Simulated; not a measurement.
Results of PBEsol (plane waves, PAW) for rock-salt CsF.

A relaxed, unreconstructed slab of the (110) face has 16 atoms, two equal faces of 25.085 Å² each and an energy of -51109.2592 eV. A bulk cell of 4 atoms with the same orientation and in-plane k mesh has -12777.5200 eV. Energies are extrapolated to zero smearing.

Numerical settings: plane-wave cutoff 500 eV, 6×6×1 k mesh (along the axes of the cell as run), gaussian smearing 0.02 eV, scalar-relativistic PAW data made under PBE.

Worked out: γ = (E_slab − N E_bulk per atom)/2A = [-51109.2592 − 16 × (-12777.5200/4)]/(2 × 25.085) = 0.0164 eV/Å². With 16.022 J/m² per eV/Å² this is 0.26 J/m², or 0.41 eV per surface cell and face.

The program is a quantum-chemistry and plane-wave code.
